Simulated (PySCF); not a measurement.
What different calculations give for the ethyl cation C2H5+ (SMILES [CH2+]C), charge +1, singlet, in the open CH3–CH2+ form, which is not a minimum

```tsv
quantity	value	level	conditions
highest occupied level	-19.24 eV	CAM-B3LYP/def2-TZVPD, PySCF	[1]
highest occupied level	-21.48 eV	HF/def2-TZVPD, PySCF	[1]
highest occupied level	-19.17 eV	M06-2X/def2-TZVPD, PySCF	[2]
highest occupied level	-17.77 eV	PBE0/def2-TZVPD, PySCF	[2]
mean static polarisability	21.6 bohr³	CAM-B3LYP/def2-TZVPD, PySCF	[1]
mean static polarisability	20.5 bohr³	HF/def2-TZVPD, PySCF	[1]
mean static polarisability	21.6 bohr³	M06-2X/def2-TZVPD, PySCF	[2]
mean static polarisability	21.6 bohr³	PBE0/def2-TZVPD, PySCF	[2]
orbital gap	9.86 eV	CAM-B3LYP/def2-TZVPD, PySCF	[1]
orbital gap	15.36 eV	HF/def2-TZVPD, PySCF	[1]
orbital gap	9.77 eV	M06-2X/def2-TZVPD, PySCF	[2]
orbital gap	7.17 eV	PBE0/def2-TZVPD, PySCF	[2]
```

[1] gas phase, geometry B3LYP-D3(BJ)/def2-TZVP. [2] gas phase, geometry PBE0-D3(BJ)/def2-TZVP.

Levels differ between rows, so values are not all on one footing.
